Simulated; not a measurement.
**H8Si3: molecular dynamics**

Purpose: to follow the molecule's vibrations and see whether its bonds hold. The start is relaxed first. Runs: 150 steps of 0.5 fs at constant energy, with velocities drawn for 700 K; 40 steps of 2.5 fs under a Nosé-Hoover thermostat at 300 K. SMILES of the start: [SiH3][SiH2][SiH3].

All numbers below are computed with an electronic-structure code (RKS PBE0-D4/def2-SVP).

1 further run of the same task is left out (it didn't finish).

**1. The starting structure**

Bond lengths: Si1–H2 1.460 Å, Si1–Si3 2.220 Å, Si3–H4 1.460 Å, Si3–H5 1.460 Å, Si3–H6 1.460 Å, Si1–Si7 2.218 Å, Si7–H8 1.460 Å, Si7–H9 1.460 Å, Si7–H10 1.460 Å, Si1–H11 1.459 Å. Angles (14 of 18 angles, heavy atoms first): Si3–Si1–Si7 109.5°, H2–Si1–Si3 109.5°, H2–Si1–Si7 109.5°, Si3–Si1–H11 109.5°, Si7–Si1–H11 109.5°, Si1–Si3–H4 109.5°, Si1–Si3–H5 109.5°, Si1–Si3–H6 109.5°, Si1–Si7–H8 109.5°, Si1–Si7–H9 109.5°, Si1–Si7–H10 109.5°, H2–Si1–H11 109.5°, H4–Si3–H5 109.4°, H4–Si3–H6 109.4°.

Structure file:

```xyz
11

Si    0.0000    0.0000    0.0000
H     0.0000    0.0000    1.4600
Si    2.0935    0.0000   -0.7393
H     2.5508   -1.3762   -0.9079
H     2.1573    0.6939   -2.0222
H     2.9510    0.6823    0.2255
Si   -1.0456    1.8115   -0.7393
H    -2.4302    1.4780   -1.0607
H    -1.0215    2.8436    0.2931
H    -0.3743    2.3069   -1.9374
H    -0.6877   -1.1914   -0.4862
```

**2. Preparing the start**

The input, input.yaml:

```yaml
crystal:
  periodic: [false, false, false]
  atoms:
    - { symbol: Si, position_ang: [0.0, 0.0, 0.0] }
    - { symbol: H, position_ang: [0.0, 0.0, 1.46] }
    - { symbol: Si, position_ang: [2.0935, 0.0, -0.7393] }
    - { symbol: H, position_ang: [2.5508, -1.3762, -0.9079] }
    - { symbol: H, position_ang: [2.1573, 0.6939, -2.0222] }
    - { symbol: H, position_ang: [2.951, 0.6823, 0.2255] }
    - { symbol: Si, position_ang: [-1.0456, 1.8115, -0.7393] }
    - { symbol: H, position_ang: [-2.4302, 1.478, -1.0607] }
    - { symbol: H, position_ang: [-1.0215, 2.8436, 0.2931] }
    - { symbol: H, position_ang: [-0.3743, 2.3069, -1.9374] }
    - { symbol: H, position_ang: [-0.6877, -1.1914, -0.4862] }
basis:
  gaussian: { orbitals: def2-SVP }
hamiltonian:
  xc: pbe0
  dispersion: d4
relax:
  f_tol: 0.02
  max_steps: 40
```

On the command line:

```
dft run input.yaml --threads 1 --pin off --max-ram 2048MiB --backend cpu --events-out ev --progress --plain --runs-dir out
```

What it wrote, shortened:

```text
Warning: RAYON_NUM_THREADS=1 ignored (pool sized by the plan → 1); use --threads N
[...]
Functional definition: PBE0
[...]
951 factors; integrals over basis functions are off by at most 6.1e-4 eV
[...]
mean field -23744.73333696 eV, -872.6028553749 hartree, gradient 1.9e-5 eV, S^2 0.000000; 0 other end points of the search recorded, 0 dependent functions left out
[...]
reference -23744.73336647 eV, -872.6028564596 hartree; 25, 25 occupied and 69, 69 virtual orbitals, 951 factors
relax step   1: F+E_penalty+E_count = -23744.94769850 eV  Δ(F+E_penalty+E_count) = +0.000e0 eV  max|allowed force component| = 8.647e-1 eV/Å  Δτ_max = 0.0000 Å  (20 SCF iters, accepted)
[...]
relax step   3: F+E_penalty+E_count = -23745.29608872 eV  Δ(F+E_penalty+E_count) = -1.746e-2 eV  max|allowed force component| = 7.373e-2 eV/Å  Δτ_max = 0.0406 Å  (21 SCF iters, accepted)
[...]
relax step   5: F+E_penalty+E_count = -23745.32777749 eV  Δ(F+E_penalty+E_count) = -9.012e-3 eV  max|allowed force component| = 2.372e-1 eV/Å  Δτ_max = 0.1951 Å  (23 SCF iters, accepted)
[...]
relax step   7: F+E_penalty+E_count = -23745.34140938 eV  Δ(F+E_penalty+E_count) = -7.070e-3 eV  max|allowed force component| = 1.008e-2 eV/Å  Δτ_max = 0.0968 Å  (20 SCF iters, accepted)
[...]
relax step   9: F+E_penalty+E_count = -23745.34447736 eV  Δ(F+E_penalty+E_count) = -1.227e-3 eV  max|allowed force component| = 4.928e-2 eV/Å  Δτ_max = 0.0209 Å  (21 SCF iters, accepted)
[...]
relax step  10: F+E_penalty+E_count = -23745.34537347 eV  Δ(F+E_penalty+E_count) = -8.961e-4 eV  max|allowed force component| = 1.559e-3 eV/Å  Δτ_max = 0.0167 Å  (20 SCF iters, accepted)
951 factors; integrals over basis functions are off by at most 7.8e-4 eV
[...]
mean field -23745.14011663 eV, -872.6178042521 hartree, gradient 1.3e-5 eV, S^2 0.000000; 1 other end points of the search recorded, 0 dependent functions left out
[...]
reference -23745.14014707 eV, -872.6178053707 hartree; 25, 25 occupied and 69, 69 virtual orbitals, 951 factors
Total energy: -23745.34540391 eV, -872.6253484205 hartree
Atom 0 at    -0.080157    -0.140167    -0.169380 Å, force     0.000858     0.001533     0.000304 eV/Å
Atom 1 at    -0.270095    -0.453045     1.282730 Å, force    -0.000422     0.000032     0.000249 eV/Å
Atom 2 at     2.209329    -0.004586    -0.660653 Å, force    -0.000601    -0.000928    -0.000176 eV/Å
Atom 3 at     2.912515    -1.284006    -0.337965 Å, force    -0.000591    -0.000362    -0.000053 eV/Å
Atom 4 at     2.389500     0.293412    -2.115190 Å, force     0.001419     0.000392    -0.000341 eV/Å
Atom 5 at     2.828896     1.101459     0.132932 Å, force    -0.001027     0.000110     0.000880 eV/Å
Atom 6 at    -1.111710     1.903256    -0.681097 Å, force    -0.000672    -0.000797    -0.000298 eV/Å
Atom 7 at    -2.583309     1.850793    -0.421648 Å, force     0.001194    -0.000103     0.001086 eV/Å
Atom 8 at    -0.511267     2.989488     0.153522 Å, force     0.000743    -0.000371    -0.001139 eV/Å
Atom 9 at    -0.885964     2.229822    -2.123157 Å, force    -0.001559     0.000157     0.000032 eV/Å
Atom 10 at    -0.704438    -1.237825    -0.974494 Å, force     0.000659     0.000336    -0.000546 eV/Å
Dipole moment:    -0.007532    -0.012923     0.006300 e Å
```

Wall time 30 s (1 thread of Arm Neoverse V2, shared host); peak memory 0.18 GiB.

Step by step:

| step | energy from step 1 (eV) | largest force component (eV/Å) |
| --- | --- | --- |
| 1 | 0.0000 | 0.8647 |
| 2 | -0.3309 | 0.1946 |
| 3 | -0.3484 | 0.0737 |
| 4 | -0.3711 | 0.0220 |
| 5 | -0.3801 | 0.2372 |
| 6 | -0.3866 | 0.1517 |
| 7 | -0.3937 | 0.0101 |
| 8 | -0.3956 | 0.1468 |
| 9 | -0.3968 | 0.0493 |
| 10 | -0.3977 | 0.0016 |

Step 1 is the start.

After: Bond lengths: Si1–H2 1.498 Å, Si1–Si3 2.346 Å, Si3–H4 1.495 Å, Si3–H5 1.496 Å, Si3–H6 1.496 Å, Si1–Si7 2.346 Å, Si7–H8 1.495 Å, Si7–H9 1.496 Å, Si7–H10 1.496 Å, Si1–H11 1.498 Å. Angles (14 of 18 angles, heavy atoms first): Si3–Si1–Si7 109.5°, H2–Si1–Si3 109.8°, H2–Si1–Si7 109.7°, Si3–Si1–H11 109.7°, Si7–Si1–H11 109.8°, Si1–Si3–H4 111.4°, Si1–Si3–H5 109.4°, Si1–Si3–H6 109.6°, Si1–Si7–H8 111.4°, Si1–Si7–H9 109.5°, Si1–Si7–H10 109.5°, H2–Si1–H11 108.4°, H4–Si3–H5 108.9°, H4–Si3–H6 108.9°.

**3. Run 1**

150 steps of 0.5 fs at constant energy, with velocities drawn for 700 K, from the relaxed start.

The input, input.yaml:

```yaml
crystal:
  periodic: [false, false, false]
  atoms:
    - { symbol: Si, position_ang: [-0.080157, -0.140167, -0.16938] }
    - { symbol: H, position_ang: [-0.270095, -0.453045, 1.28273] }
    - { symbol: Si, position_ang: [2.209329, -0.004586, -0.660653] }
    - { symbol: H, position_ang: [2.912515, -1.284006, -0.337965] }
    - { symbol: H, position_ang: [2.3895, 0.293412, -2.11519] }
    - { symbol: H, position_ang: [2.828896, 1.101459, 0.132932] }
    - { symbol: Si, position_ang: [-1.11171, 1.903256, -0.681097] }
    - { symbol: H, position_ang: [-2.583309, 1.850793, -0.421648] }
    - { symbol: H, position_ang: [-0.511267, 2.989488, 0.153522] }
    - { symbol: H, position_ang: [-0.885964, 2.229822, -2.123157] }
    - { symbol: H, position_ang: [-0.704438, -1.237825, -0.974494] }
basis:
  gaussian: { orbitals: def2-SVP }
hamiltonian:
  xc: pbe0
  dispersion: d4
md:
  timestep: 0.5
  n_steps: 150
  ensemble: nve
  temperature: 700.0
  initial_velocities: maxwell_boltzmann
  seed: 563099
```

On the command line:

```
dft run input.yaml --threads 1 --pin off --max-ram 2048MiB --backend cpu --events-out ev --progress --plain --runs-dir out
```

What it wrote, shortened:

```text
Warning: RAYON_NUM_THREADS=1 ignored (pool sized by the plan → 1); use --threads N
[...]
Functional definition: PBE0
[...]
965 factors; integrals over basis functions are off by at most 2.6e-4 eV
[...]
mean field -23745.14011682 eV, -872.6178042592 hartree, gradient 1.8e-5 eV, S^2 0.000000; 0 other end points of the search recorded, 0 dependent functions left out
[...]
reference -23745.14014747 eV, -872.6178053853 hartree; 25, 25 occupied and 69, 69 virtual orbitals, 965 factors
md step     0: t =     0.00 fs  T =   700.0 K  F+E_penalty+E_count = -23745.34537366 eV  E_kin = 0.814338 eV  conserved = -23744.53103567 eV  (20 SCF iters)
[...]
md step    18: t =     9.00 fs  T =   389.6 K  F+E_penalty+E_count = -23744.98372957 eV  E_kin = 0.453201 eV  conserved = -23744.53052843 eV  (21 SCF iters, 3 dispersion substeps)
[...]
md step    36: t =    18.00 fs  T =   209.3 K  F+E_penalty+E_count = -23744.77224250 eV  E_kin = 0.243500 eV  conserved = -23744.52874220 eV  (21 SCF iters, 3 dispersion substeps)
[...]
md step    54: t =    27.00 fs  T =   219.5 K  F+E_penalty+E_count = -23744.78331063 eV  E_kin = 0.255393 eV  conserved = -23744.52791755 eV  (21 SCF iters, 3 dispersion substeps)
[...]
md step    72: t =    36.00 fs  T =   346.4 K  F+E_penalty+E_count = -23744.93204859 eV  E_kin = 0.403035 eV  conserved = -23744.52901385 eV  (21 SCF iters, 3 dispersion substeps)
md step    73: t =    36.50 fs  T =   378.4 K  F+E_penalty+E_count = -23744.96949313 eV  E_kin = 0.440196 eV  conserved = -23744.52929744 eV  (21 SCF iters, 3 dispersion substeps)
md step    74: t =    37.00 fs  T =   411.3 K  F+E_penalty+E_count = -23745.00813217 eV  E_kin = 0.478522 eV  conserved = -23744.52960994 eV  (21 SCF iters, 3 dispersion substeps)
```

**4. More of the same log: dynamics from the start**

Output, continued, shortened:

```text
md step    75: t =    37.50 fs  T =   441.0 K  F+E_penalty+E_count = -23745.04301340 eV  E_kin = 0.513079 eV  conserved = -23744.52993409 eV  (21 SCF iters, 3 dispersion substeps)
[...]
md step    94: t =    47.00 fs  T =   382.7 K  F+E_penalty+E_count = -23744.97491069 eV  E_kin = 0.445163 eV  conserved = -23744.52974724 eV  (21 SCF iters, 3 dispersion substeps)
[...]
md step   113: t =    56.50 fs  T =   382.0 K  F+E_penalty+E_count = -23744.97322555 eV  E_kin = 0.444382 eV  conserved = -23744.52884315 eV  (21 SCF iters, 3 dispersion substeps)
[...]
md step   132: t =    66.00 fs  T =   192.8 K  F+E_penalty+E_count = -23744.75305947 eV  E_kin = 0.224310 eV  conserved = -23744.52874962 eV  (21 SCF iters, 3 dispersion substeps)
[...]
Atom 1 at    -0.194663    -0.302419     1.169763 Å, force    -0.173367    -0.269034     0.442586 eV/Å
Atom 2 at     2.197447    -0.041841    -0.600013 Å, force     0.694804     0.111592    -1.210452 eV/Å
Atom 3 at     2.928074    -1.233912    -0.083383 Å, force     0.006562     0.079502     0.216184 eV/Å
Atom 4 at     2.241679    -0.122839    -2.100312 Å, force     0.300330    -0.004252    -0.009567 eV/Å
Atom 5 at     2.799145     1.274441    -0.248889 Å, force     0.129274    -0.038710     0.253310 eV/Å
Atom 6 at    -1.149825     1.867413    -0.624792 Å, force     0.975601     0.516971    -0.390334 eV/Å
Atom 7 at    -2.472784     1.894349    -0.060217 Å, force    -0.961730     0.024432     0.461175 eV/Å
Atom 8 at    -0.277736     2.959217    -0.119604 Å, force    -0.081719     0.266263     0.124802 eV/Å
Atom 9 at    -1.190668     1.943978    -2.078745 Å, force    -0.245805     0.340677    -0.802373 eV/Å
Atom 10 at    -0.704829    -1.174287    -1.021151 Å, force     0.124566    -0.021418     0.004057 eV/Å
Dipole moment:    -0.016349     0.034633     0.051362 e Å
```

It took 7 min on 1 thread of Arm Neoverse V2, shared host; peak memory 0.19 GiB.

**5. Frames and traces**

One step in 8; energies are changes from step 0:

| time (fs) | T (K) | potential energy change (meV/atom) | total energy change (meV/atom) |
| --- | --- | --- | --- |
| 0.0 | 700 | 0.0 | 0.00 |
| 4.0 | 388 | 33.2 | 0.24 |
| 8.0 | 435 | 28.1 | 0.05 |
| 12.0 | 142 | 59.3 | 0.30 |
| 16.0 | 341 | 38.1 | 0.05 |
| 20.0 | 183 | 54.9 | 0.23 |
| 24.0 | 372 | 34.7 | 0.05 |
| 28.0 | 265 | 46.3 | 0.23 |
| 32.0 | 402 | 31.6 | 0.12 |
| 36.0 | 346 | 37.6 | 0.18 |
| 40.0 | 416 | 30.1 | 0.07 |
| 44.0 | 335 | 38.7 | 0.13 |
| 48.0 | 323 | 40.1 | 0.19 |
| 52.0 | 422 | 29.5 | 0.14 |
| 56.0 | 421 | 29.7 | 0.14 |
| 60.0 | 441 | 27.4 | 0.04 |
| 64.0 | 200 | 53.1 | 0.23 |
| 68.0 | 307 | 41.7 | 0.11 |
| 72.0 | 222 | 50.8 | 0.24 |
| 75.0 | 384 | 33.5 | 0.04 |

time (fs), T (K) and a bar:
```
      0.0        700 ##############################
      3.5        417 ##############
      6.5        411 ##############
     10.0        291 #######
     13.0        190 #
     16.5        315 ########
     19.5        170 
     23.0        364 ###########
     26.0        253 #####
     29.5        405 #############
     32.5        369 ###########
     36.0        346 ##########
     39.0        470 #################
     42.5        249 ####
     45.5        423 ##############
     49.0        286 #######
     52.0        422 ##############
     55.5        460 ################
     58.5        362 ###########
     62.0        370 ###########
     65.0        172 
     68.5        330 #########
     71.5        244 ####
     75.0        384 ############
```

**6. Frames from the trajectory**

Extended XYZ, with forces in eV/Å:

```xyz
11
time_fs=9.5 T=345 dE=0.4137
Si   -0.070   -0.192   -0.183    0.013    1.111   -0.112
H    -0.185   -0.260    1.286   -0.161   -0.550    0.417
Si    2.244   -0.026   -0.649   -0.430    0.154   -0.656
H     3.119   -1.237   -0.413   -0.262    0.309    0.263
H     2.341    0.249   -2.128    0.063    0.030    0.171
H     2.622    1.222    0.074    0.388   -0.086    0.118
Si   -1.161    1.959   -0.663    1.629   -0.222    0.093
H    -2.605    2.126   -0.605   -0.772   -0.158    0.504
H    -0.439    3.147    0.023   -0.420   -0.758   -0.268
H    -0.921    2.047   -2.104    0.248    0.288   -0.707
H    -0.631   -1.311   -0.988   -0.295   -0.117    0.176
11
time_fs=19.0 T=171 dE=0.6183
Si   -0.063   -0.217   -0.191   -0.579    0.561    1.305
H    -0.189   -0.433    1.347    0.068    0.018   -0.855
Si    2.264   -0.036   -0.651   -0.604    0.963    0.020
H     3.205   -1.109   -0.271   -0.030   -0.374    0.127
H     2.355    0.238   -2.107    0.172   -0.029   -0.230
H     2.668    1.232    0.068    0.012   -0.244   -0.106
Si   -1.185    1.996   -0.663   -0.892   -1.601   -2.052
H    -2.771    2.256   -0.477    1.668   -0.552   -0.056
H    -0.463    3.095   -0.080    0.563    0.748    0.606
H    -0.865    2.030   -2.227   -0.454    0.194    1.261
H    -0.737   -1.398   -0.846    0.076    0.316   -0.021
11
time_fs=28.0 T=265 dE=0.5090
Si   -0.068   -0.218   -0.177   -0.295    1.077   -0.596
H    -0.180   -0.646    1.210    0.013    0.168    0.989
Si    2.270   -0.028   -0.658   -0.215   -0.109   -0.033
H     3.146   -1.118   -0.088   -0.323   -0.062   -0.299
H     2.485    0.185   -2.133    0.045   -0.154    0.191
H     2.774    1.175    0.050   -0.091    0.328    0.056
Si   -1.195    2.000   -0.688    3.033   -0.929    1.609
H    -2.530    2.086   -0.269   -1.904    0.007    0.472
H    -0.388    3.110    0.009   -0.367   -0.537   -0.234
H    -0.995    2.185   -2.080   -0.020    0.212   -1.606
H    -0.837   -1.343   -0.783    0.122   -0.001   -0.547
11
time_fs=37.5 T=441 dE=0.3024
Si   -0.085   -0.195   -0.165    0.131    0.773   -0.612
H    -0.150   -0.629    1.297   -0.158    0.323   -0.471
Si    2.267   -0.016   -0.662   -0.396   -0.270    0.291
H     2.901   -1.240   -0.057    0.066    0.194   -0.043
H     2.660    0.031   -2.106   -0.188    0.036    0.012
H     2.788    1.223    0.012   -0.028   -0.151   -0.036
Si   -1.165    1.972   -0.697   -0.370   -0.617    0.652
H    -2.587    1.863   -0.063    0.829    0.214   -0.570
H    -0.393    3.005    0.098   -0.201   -0.086   -0.311
H    -1.249    2.376   -2.193    0.120   -0.390    0.914
H    -0.794   -1.206   -1.028    0.196   -0.026    0.174
11
time_fs=47.0 T=383 dE=0.3705
Si   -0.096   -0.144   -0.180    0.750    0.623   -0.950
H    -0.253   -0.424    1.300   -0.125   -0.103   -0.441
Si    2.250   -0.013   -0.659   -0.608   -0.065    0.402
H     2.740   -1.268   -0.044    0.403   -0.096    0.275
H     2.687   -0.092   -2.077   -0.206    0.160   -0.234
H     2.802    1.229   -0.023    0.101   -0.181   -0.003
Si   -1.127    1.918   -0.682   -1.860   -0.684   -0.082
H    -2.529    1.734   -0.031    0.717    0.246   -0.308
H    -0.445    2.959    0.054    0.484    0.785    0.408
H    -1.464    2.403   -2.100    0.503   -0.447    0.493
H    -0.624   -1.124   -1.187   -0.159   -0.238    0.440
11
time_fs=56.0 T=421 dE=0.3266
Si   -0.086   -0.080   -0.224    0.919   -0.762   -0.643
H    -0.437   -0.327    1.172    0.060   -0.236    0.704
Si    2.221   -0.018   -0.647    0.271   -0.649    0.359
H     2.809   -1.224    0.069   -0.078    0.241   -0.327
H     2.535   -0.100   -2.120   -0.130    0.040    0.242
H     2.894    1.159   -0.044    0.010    0.265   -0.022
Si   -1.113    1.862   -0.654    0.827    1.810    0.815
H    -2.395    1.745   -0.033   -1.324   -0.046    0.655
H    -0.403    3.081    0.022   -0.325   -0.887   -0.403
H    -1.365    2.222   -2.015   -0.033    0.217   -1.360
H    -0.577   -1.220   -1.057   -0.197    0.008   -0.020
11
time_fs=65.5 T=177 dE=0.6109
Si   -0.054   -0.039   -0.275   -0.399   -2.300    2.022
H    -0.494   -0.331    1.193    0.620    0.189   -0.576
Si    2.197   -0.033   -0.622    0.873    0.486    0.048
H     2.903   -1.154    0.041   -0.021   -0.364   -0.063
H     2.306   -0.080   -2.106    0.215   -0.093   -0.129
H     2.938    1.188   -0.127   -0.348   -0.056   -0.126
Si   -1.115    1.843   -0.625   -2.485    1.224   -1.590
H    -2.560    1.800    0.091    1.413    0.080   -0.906
H    -0.361    2.978   -0.092    0.290    0.459    0.260
H    -1.176    2.005   -2.211   -0.236    0.091    1.398
H    -0.651   -1.272   -0.903    0.076    0.284   -0.337
11
time_fs=75.0 T=384 dE=0.3680
Si   -0.029   -0.058   -0.281   -0.768   -1.006    0.911
H    -0.195   -0.302    1.170   -0.173   -0.269    0.443
Si    2.197   -0.042   -0.600    0.695    0.112   -1.210
H     2.928   -1.234   -0.083    0.007    0.080    0.216
H     2.242   -0.123   -2.100    0.300   -0.004   -0.010
H     2.799    1.274   -0.249    0.129   -0.039    0.253
Si   -1.150    1.867   -0.625    0.976    0.517   -0.390
H    -2.473    1.894   -0.060   -0.962    0.024    0.461
H    -0.278    2.959   -0.120   -0.082    0.266    0.125
H    -1.191    1.944   -2.079   -0.246    0.341   -0.802
H    -0.705   -1.174   -1.021    0.125   -0.021    0.004
```

On run 1: The temperature starts at 700 K and averages 346 K in the second half, where it ranges from 172 to 521 K. About half is expected from a start at a minimum: kinetic energy passes into potential energy until both shares match. The total energy strays from its start by at most 0.30 meV/atom, 0.8 % of the mean kinetic energy, which is good for a step of 0.5 fs. The bonding pattern survives the run.

**7. Run 2**

40 steps of 2.5 fs under a Nosé-Hoover thermostat at 300 K, starting from the last frame of an earlier run, with new velocities.

The input, input.yaml:

```yaml
crystal:
  periodic: [false, false, false]
  atoms:
    - { symbol: Si, position_ang: [-0.028451, -0.05804, -0.281327] }
    - { symbol: H, position_ang: [-0.194663, -0.302419, 1.169763] }
    - { symbol: Si, position_ang: [2.197447, -0.041841, -0.600013] }
    - { symbol: H, position_ang: [2.928074, -1.233912, -0.083383] }
    - { symbol: H, position_ang: [2.241679, -0.122839, -2.100312] }
    - { symbol: H, position_ang: [2.799145, 1.274441, -0.248889] }
    - { symbol: Si, position_ang: [-1.149825, 1.867413, -0.624792] }
    - { symbol: H, position_ang: [-2.472784, 1.894349, -0.060217] }
    - { symbol: H, position_ang: [-0.277736, 2.959217, -0.119604] }
    - { symbol: H, position_ang: [-1.190668, 1.943978, -2.078745] }
    - { symbol: H, position_ang: [-0.704829, -1.174287, -1.021151] }
basis:
  gaussian: { orbitals: def2-SVP }
hamiltonian:
  xc: pbe0
  dispersion: d4
md:
  timestep: 2.5
  n_steps: 40
  ensemble: nvt_nose_hoover
  temperature: 300.0
  initial_velocities: maxwell_boltzmann
  seed: 706439
  nose_hoover: { tau: 50.0, chain_length: 3 }
```

On the command line:

```
dft run input.yaml --threads 1 --pin off --max-ram 2048MiB --backend cpu --events-out ev --progress --plain --runs-dir out
```

What it wrote, shortened:

```text
Warning: RAYON_NUM_THREADS=1 ignored (pool sized by the plan → 1); use --threads N
[...]
Functional definition: PBE0
[...]
960 factors; integrals over basis functions are off by at most 6.2e-4 eV
[...]
mean field -23744.76812511 eV, -872.6041338159 hartree, gradient 3.0e-5 eV, S^2 0.000000; 0 other end points of the search recorded, 0 dependent functions left out
[...]
reference -23744.76815529 eV, -872.6041349251 hartree; 25, 25 occupied and 69, 69 virtual orbitals, 960 factors
md step     0: t =     0.00 fs  T =   300.0 K  F+E_penalty+E_count = -23744.97733715 eV  E_kin = 0.349002 eV  conserved = -23744.62833516 eV  (20 SCF iters)
[...]
md step    10: t =    25.00 fs  T =   287.2 K  F+E_penalty+E_count = -23744.92765024 eV  E_kin = 0.334078 eV  conserved = -23744.60177743 eV  (21 SCF iters, 5 dispersion substeps)
[...]
Atom 1 at    -0.088321    -0.262262     1.351951 Å, force    -0.063590    -0.026055     0.098465 eV/Å
Atom 2 at     2.182939    -0.052388    -0.690683 Å, force     1.196242    -0.528239    -0.119034 eV/Å
Atom 3 at     2.573763    -1.479000    -0.902024 Å, force    -0.057639    -0.125243    -0.101877 eV/Å
Atom 4 at     2.671624     0.693218    -1.878056 Å, force    -0.234077     0.207853    -0.191619 eV/Å
Atom 5 at     3.024930     0.355598     0.453396 Å, force     0.108306     0.294204     0.317872 eV/Å
Atom 6 at    -1.151700     1.851295    -0.709081 Å, force     0.089520     1.172585     0.332877 eV/Å
Atom 7 at    -2.538427     1.468591    -0.790436 Å, force    -1.094090    -0.344456    -0.364110 eV/Å
Atom 8 at    -1.198382     2.949094     0.297831 Å, force     0.289058    -0.026077     0.310935 eV/Å
Atom 9 at    -0.691353     2.547393    -1.929986 Å, force     0.112941    -0.159838    -0.422812 eV/Å
Atom 10 at    -0.675795    -1.163780    -0.829125 Å, force    -0.028677    -0.020991     0.028325 eV/Å
Dipole moment:    -0.033358    -0.001298    -0.018746 e Å
```

It took 2 min on 1 thread of Arm Neoverse V2, shared host; peak memory 0.19 GiB.

(Continued in part 2 of 2.)
